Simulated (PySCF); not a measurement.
Run record: geometry optimisation, `CCCSCF`.

Computed with PBE0-D3(BJ)/def2-SVP geometry optimisation, gas phase (PySCF 2.14.0). Start geometry: MMFF94s. The input is one job of a driver script: a line of settings, then coordinates in Å.

Input:
```
{"job": {"xc": "PBE0", "basis": "def2-SVP", "d3": "d3bj", "grid": 1, "kind": "geom"}, "charge": 0, "multiplicity": 1}
C     -2.169324    -0.056019    -0.104660
C     -0.736163    -0.527607     0.096824
C      0.023483     0.411421     1.029892
S      1.709232    -0.178883     1.391136
C      2.450282     0.005720    -0.245352
F      2.093911     1.197035    -0.790287
H     -2.193976     0.945509    -0.545973
H     -2.701145    -0.736768    -0.776781
H     -2.710487    -0.026653     0.846484
H     -0.248791    -0.579377    -0.882861
H     -0.754700    -1.543148     0.510094
H     -0.502181     0.482067     1.988438
H      0.073001     1.424515     0.617287
H      2.127086    -0.796603    -0.913271
H      3.539773    -0.021209    -0.163419
```

Output:
```
step   0  E = -655.13286495  max force = 0.014467
step   1  E = -655.13556650  max force = 0.008356
step   2  E = -655.13605288  max force = 0.001902
step   3  E = -655.13621778  max force = 0.001068
step   4  E = -655.13639315  max force = 0.002265
step   5  E = -655.13647652  max force = 0.001392
step   6  E = -655.13653203  max force = 0.000520
step   7  E = -655.13653759  max force = 0.000320
optimisation converged
```

Energies in Eh; «max force» is the largest Cartesian gradient component in Eh/bohr.

Question: Give the first gradient maximum in eV/Å.

Answer: With 1 Eh/bohr = 51.422 eV/Å, 0.744 eV/Å.

Question: How much energy does the optimisation release, in eV?

Answer: E(step 0) − E(last step) = 0.003673 Eh, which is 0.100 eV.

Summary of the converged run: final energy -655.13654 Eh after 7 steps; dipole 1.78 D.

Question: Give the final coordinates.

Answer: 0.267 Å rms from the input after alignment:
```
atom  x, y, z in Å
C1    -2.1611   -0.4649   -0.1662
C2    -0.6950   -0.7528    0.1189
C3    -0.0480    0.3323    0.9639
S4     1.7017    0.0467    1.3664
C5     2.4412    0.5707   -0.1795
F6     2.3082    1.9146   -0.3975
H7    -2.2843    0.4857   -0.7096
H8    -2.6142   -1.2594   -0.7779
H9    -2.7429   -0.3894    0.7664
H10   -0.1467   -0.8547   -0.8333
H11   -0.5849   -1.7205    0.6356
H12   -0.5555    0.4236    1.9374
H13   -0.1149    1.3205    0.4810
H14    1.9862    0.0386   -1.0314
H15    3.5101    0.3088   -0.1167
```

The run took 61 s of wall time on one thread, Arm Neoverse V1 (shared host).
Labels such as C1 count atoms from 1, the log's own numbers from 0.
